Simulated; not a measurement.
Species: C4H6, SMILES `[CH]1C[CH]C1` (charge 0, multiplicity 3).

Problem. Give a relaxed geometry from B3LYP-D3(BJ)/def2-TZVP run with an electronic-structure code.

Solution. This is not unique; one that fits is the end point of this relaxation (other conformers can exist; outside a Z-matrix the atoms follow the SMILES, hydrogens last).
Cartesian coordinates (Å) in one orientation:
```xyz
10

C      0.226    -0.997     0.138
C      1.073     0.234    -0.064
C     -0.226     0.997    -0.137
C     -1.073    -0.234     0.065
H      0.463    -2.041     0.281
H      1.746     0.502     0.767
H      1.695     0.250    -0.974
H     -0.463     2.041    -0.283
H     -1.745    -0.501    -0.767
H     -1.696    -0.250     0.974
```
